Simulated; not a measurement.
Results of r²SCAN (plane waves, PAW) for corundum V₂O₃.

Run with plane-wave cutoff 500 eV, 10×10×10 k mesh, Fermi–Dirac smearing 0.05 eV, magnetic order afm+-+-, spin-polarised with opposed moments, scalar-relativistic PAW data made under PBE.

Computed at the level's own relaxed cell.

### Question
Give the computed equilibrium volume per atom, equilibrium lattice constant a and lattice parameter c.

### Answer

equilibrium volume per atom: 9.96 Å³/atom
equilibrium lattice constant a: 4.974 Å
lattice parameter c: 13.952 Å

Note: the magnetic order was assumed, not searched for or taken from measurement; the relaxation could not lower the start's symmetry, so the cell can be a saddle point above a distorted one.

The computed numbers hold no vibrational or temperature effects.

The result took very roughly 30 core-minutes.
